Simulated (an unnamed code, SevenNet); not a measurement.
## Lattice constant a of 1T (CdI2-type) TaS₂ (undistorted form, which takes a superstructure on cooling) at several levels of theory

No measured value is used here.

```json
[
 {"level (code)": "SevenNet-0", "value (Å)": "3.374"},
 {"level (code)": "LDA (unnamed code)", "value (Å)": "…"},
 {"level (code)": "PBE (unnamed code)", "value (Å)": "3.378"},
 {"level (code)": "PBEsol+SOC (unnamed code)", "value (Å)": "3.318"},
 {"level (code)": "PBE-D3(BJ) (unnamed code)", "value (Å)": "…"},
 {"level (code)": "PBE-D4 (unnamed code)", "value (Å)": "3.342"},
 {"level (code)": "PBEsol-D3(BJ) (unnamed code)", "value (Å)": "…"},
 {"level (code)": "rVV10 (unnamed code)", "value (Å)": "3.406"},
 {"level (code)": "HSE06-D3(BJ) (unnamed code)", "value (Å)": "3.302"}
]
```

Question: Fill in the missing entries.

Answer: 
- LDA (unnamed code), value (Å): 3.293
- PBE-D3(BJ) (unnamed code), value (Å): 3.329
- PBEsol-D3(BJ) (unnamed code), value (Å): 3.275

Density-functional levels without +SOC have no spin–orbit coupling. SevenNet-0: the potential learnt from PBE data and, like PBE without a dispersion term, spaces the layers widely (c is 6.67 Å, against PBE's 6.83 Å). LDA: LDA has no dispersion term either, though it tends to give short spacings of layers, chains or molecules. PBE: for a layered or molecular solid the relaxed cell lies over 5 % above the published volume, where the minimum can be shallow. PBE, PBEsol+SOC: the cell comes from a level without a dispersion term, which matters for the spacing of layers, chains or molecules. HSE06-D3(BJ): exact exchange on metals is sensitive to the k mesh and can open a false gap. HSE06-D3(BJ): the run warned that the count of filled bands differs between k points. Cutoffs and k meshes differ between the levels. The unnamed code's density-functional and Hartree–Fock values are scalar-relativistic unless marked +SOC, with PAW data made under PBE.

Machine-learned potentials (SevenNet-0) are trained on DFT data: a solid inside that data is no test of them.
